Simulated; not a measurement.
Input file for the program: R-PBE/def2-TZVPPD on NH3 (SMILES N) with ghost functions, monomers drawn apart or pushed together. Files ending in .json are basis or fitting sets from the Basis Set Exchange.

Input:
```yaml
crystal:
  periodic: [false, false, false]
  atoms:
    - {symbol: N, position_ang: [-0.00899791, -0.09882619, -0.11896574]}
    - {symbol: H, position_ang: [-1.02158851, -0.08224058, -0.17192577]}
    - {symbol: H, position_ang: [0.31877598, 0.83279346, -0.34891244]}
    - {symbol: H, position_ang: [0.32127543, -0.72331527, -0.84607353]}
basis:
  gaussian:
    orbitals: def2-TZVPPD.json
    ghost_atoms:
      - {symbol: F, position_ang: [-1.04479152, -0.41524361, 5.49798469]}
      - {symbol: C, position_ang: [0.27793627, -0.30994424, 5.16352320]}
      - {symbol: F, position_ang: [0.72732912, 0.90898258, 5.59199492]}
      - {symbol: H, position_ang: [0.36839647, -0.35900620, 4.07766279]}
      - {symbol: H, position_ang: [0.82811551, -1.08473653, 5.70093910]}
hamiltonian:
  xc: {name: PBE}
scf: {lower_state_search: off}
```

The head of its log:

```
WARN dft: RAYON_NUM_THREADS=2 ignored (pool sized by the plan → 2); use --threads N
Functional definition: PBE
these checks for a lower state are left out or cut short: stability, starts, cluster_reference, orbital_swaps, neighbouring_geometries, increment
integrals: 0.10 GiB planned
1000 factors; their error is unknown
mean field: 0.87 GiB planned
mean field evaluation 1: about -1529.6143 eV, gradient 6.6e1 eV
mean field evaluation 2: about -1501.6158 eV, gradient 1.2e2 eV
```

Problem. Give the final energy of this run.

Solution. -56.5127 hartree.
